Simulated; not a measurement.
A run for the program: R-PBE0/def2-TZVPP on BF, 2S+1 = 1, a spin state set in the input, which need not be the lowest.

Input:
```yaml
crystal:
  periodic: [false, false, false]
  atoms:
    - {symbol: B, position_ang: [0.00000000, 0.00000000, 0.00000000]}
    - {symbol: F, position_ang: [0.00000000, 0.00000000, 1.33900000]}
basis:
  gaussian:
    orbitals: def2-TZVPP
hamiltonian:
  xc: {name: PBE0}
relax: {f_tol: 0.002, max_steps: 120}
```

Problem. Predict the final total energy.

Solution. -124.5802 hartree.
